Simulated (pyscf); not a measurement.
Routes from O=Hf(OH)–OH (SMILES [O]=[Hf]([OH])[OH]) + NH₃ (SMILES N)

Candidate steps break at most two bonds and form at most two. Each was searched with GFN2-xTB (tblite) first. Optimised with ωB97X-D3(BJ)/def2-SVP in PySCF. Energies: ωB97M-D3(BJ)/def2-TZVP, kcal/mol, from the separated reactants, singlet surface; ΔG‡ with ideal gas, 1 atm, RRHO with modes under 100 cm⁻¹ raised to 100, one conformer, R ln 2 for chiral ones without a mode under 150 cm⁻¹.

```
products                                                         type    ΔE‡     ΔE  ΔG‡ 298 K  ΔG‡ 900 K  ν‡ (cm⁻¹)
-------------------  ------------------------------------------------  -----  -----  ---------  ---------  ---------
H₂N–Hf(OH)(OH)–OH    addition across a multiple bond or ene-type step  -25.2  -63.3      -16.5        4.4      1519i
H₂N–Hf(=O)–OH + H₂O                       concerted two-bond exchange  -15.1  +13.7          –          –       711i
```

A dash marks a saddle under its separated products, where this table gives no free-energy barrier. Row 1: On the reactant side the descent ends in an adduct with a Hf–N contact, 44.2 kcal/mol under the separated species and 15.9 kcal/mol under the saddle at ωB97X-D3(BJ)/def2-TZVP. Row 2: On the reactant side the descent ends in an adduct with a Hf–N contact (not fully relaxed), 44.1 kcal/mol under the separated species and 26.2 kcal/mol under the saddle at ωB97X-D3(BJ)/def2-TZVP. On the product side the descent ends in an adduct with a Hf–O contact (not fully relaxed), 34.6 kcal/mol under the separated species and 3.5 kcal/mol under the saddle at ωB97X-D3(BJ)/def2-TZVP. 

Plain bond fissions and candidates not yet searched are not listed, and one of them may be faster. Each barrier is that of the saddle found; lower ones may exist. Elements past Kr carry the def2 core potentials, without spin-orbit coupling.
